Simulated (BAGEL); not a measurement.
**BH (SMILES [BH]): HF/3-21G (density fitting with qzvpp-jkfit)**

Aim: the vertical singlet–triplet gap of BH at HF/3-21G (density fitting with qzvpp-jkfit), from 2 runs. 

The results are computed with BAGEL 1.2.2.

**1. Starting point**

The species is BH (2 atoms), meant as a singlet with charge 0. As SMILES, `[BH]`. The bond length is the measured one.

Bond lengths: B1–H2 1.232 Å.

**2. The energy at HF/3-21G (density fitting with qzvpp-jkfit)**

Contents of input.json:

```json
{ "bagel" : [

{
  "title" : "molecule",
  "basis" : "3-21g",
  "df_basis" : "qzvpp-jkfit",
  "angstrom" : "true",
  "geometry" : [
    { "atom" : "B", "xyz" : [       0.000000,       0.000000,       0.000000 ] },
    { "atom" : "H", "xyz" : [       0.000000,       0.000000,       1.232400 ] }
  ]
},

{ "title" : "hf" },

{ "title" : "print", "file" : "orbitals.molden", "orbitals" : "true" }

]}
```

Started as:

```console
$ BAGEL_NUM_THREADS=1 BAGEL input.json > input.out
```

The program printed:

```text
* using 1 threads per process

  ===============================================================
  ===============================================================

  *** Geometry ***

  { "atom" : "B", "xyz" : [      0.000000,      0.000000,      0.000000 ] },
  { "atom" : "H", "xyz" : [      0.000000,      0.000000,      2.328898 ] },

  Number of auxiliary basis functions:       93

  Since a DF basis is specified, we compute 2- and 3-index integrals:
    o Being stored without compression. Storage requirement is 0.000 GB

  Number of basis functions:       11
  Number of electrons      :        6

    * METHOD: MOLECULE                             0.02

  *** RHF ***

  === Nuclear Repulsion ===
     2.1469377259

      * DIIS with orbital gradients will be used.

  === RHF iteration (3-21g) ===
      0        -24.96631994          0.01797008           0.00
      1        -24.97589035          0.00464874           0.00
      2        -24.97679021          0.00069732           0.00
      3        -24.97681757          0.00006893           0.00
      4        -24.97681787          0.00000470           0.00
      5        -24.97681787          0.00000055           0.00
      6        -24.97681787          0.00000005           0.00
      7        -24.97681787          0.00000000           0.00
    * SCF iteration converged.

    * Permanent dipole moment:
           (    0.000000,    -0.000000,    -0.623350) a.u.

    * METHOD: HF                                   0.03

    * METHOD: PRINT                                0.00

  ===============================================================
```

It took 0.16 s on 1 thread of Arm Neoverse V1, shared host.

**3. The triplet, same level**

Contents of calc.json:

```json
{ "bagel" : [

{
  "title" : "molecule",
  "basis" : "3-21g",
  "df_basis" : "qzvpp-jkfit",
  "angstrom" : true,
  "geometry" : [
    { "atom" : "B", "xyz" : [    0.000000,    0.000000,    0.000000 ] },
    { "atom" : "H", "xyz" : [    0.000000,    0.000000,    1.232400 ] }
  ]
},
{
  "title" : "uhf",
  "nopen" : 2
},
{
  "title" : "print",
  "file" : "orbitals.molden",
  "orbitals" : true
}

]}
```

Started as:

```console
$ BAGEL_NUM_THREADS=1 BAGEL calc.json > calc.out
```

The program printed:

```text
* using 1 threads per process

  ===============================================================
  ===============================================================

  *** Geometry ***

  { "atom" : "B", "xyz" : [      0.000000,      0.000000,      0.000000 ] },
  { "atom" : "H", "xyz" : [      0.000000,      0.000000,      2.328898 ] },

  Number of auxiliary basis functions:       93

  Since a DF basis is specified, we compute 2- and 3-index integrals:
    o Being stored without compression. Storage requirement is 0.000 GB

  Number of basis functions:       11
  Number of electrons      :        6

    * METHOD: MOLECULE                             0.02

  *** Open-shell HF ***

  === Nuclear Repulsion ===
     2.1469377259

      * DIIS with orbital gradients will be used.

  === UHF iteration (3-21g) ===
      0        -24.92665918          0.05126077           0.00
      1        -24.95514324          0.02527136           0.00
      2        -24.96175501          0.01458169           0.00
      3        -24.96512937          0.00156098           0.00
      4        -24.96539274          0.00076852           0.00
      5        -24.96546283          0.00029357           0.00
      6        -24.96548451          0.00006555           0.00
      7        -24.96548668          0.00001534           0.00
      8        -24.96548679          0.00000193           0.00
      9        -24.96548679          0.00000035           0.00
     10        -24.96548679          0.00000011           0.00
     11        -24.96548679          0.00000001           0.00
     12        -24.96548679          0.00000000           0.00
    * SCF iteration converged.

    * S^2 (UHF) is 2.0004

    * Permanent dipole moment:
           (    0.000000,    -0.000000,    -0.008161) a.u.

    * METHOD: UHF                                  0.03

    * METHOD: PRINT                                0.00

  ===============================================================
```

Run time: 0.18 s. Hardware: 1 thread of Arm Neoverse V1, shared host.

**4. What came out**

Level: HF/3-21G (density fitting with qzvpp-jkfit).

```
                                        quantity         value
                           singlet: total energy  -24.97682 Eh
                          singlet: dipole moment        1.58 D
                            singlet: HOMO energy      -9.24 eV
                            singlet: LUMO energy       1.89 eV
                          singlet: HOMO–LUMO gap      11.13 eV
                           triplet: total energy  -24.96549 Eh
                          triplet: dipole moment        0.02 D
                                   triplet: ⟨S²⟩         2.000
vertical energy of the triplet above the singlet      0.308 eV
```

In words: At this shape the triplet lies 0.31 eV (7.1 kcal/mol) above the singlet.
